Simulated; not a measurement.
For 1T (CdI2-type) TaS₂ in the undistorted three-atom cell, which leaves out its charge-density wave, PBEsol+SOC (plane waves, PAW) gives:

- lattice constant a: 3.319 Å
- c axis length: 5.941 Å

What does HSE06 (PAW) give for the same quantities?


- lattice constant a: 3.357 Å (rises by 1.1 %)
- lattice parameter c: 6.617 Å (grows by 11 %)

Changes are worked out from the printed values.

Unless a cell is named, each level is at its own relaxed cell (PBEsol+SOC 18.89, HSE06 21.52 Å³/atom).

Levels without +SOC leave out spin–orbit coupling, which shifts energies and cells of such heavy elements.

Caveats: the cell comes from a level without a dispersion term, which matters for the spacing of layers, chains or molecules (PBEsol+SOC, HSE06). The program's density-functional and Hartree–Fock values are scalar-relativistic unless marked +SOC, with PAW data made under PBE.
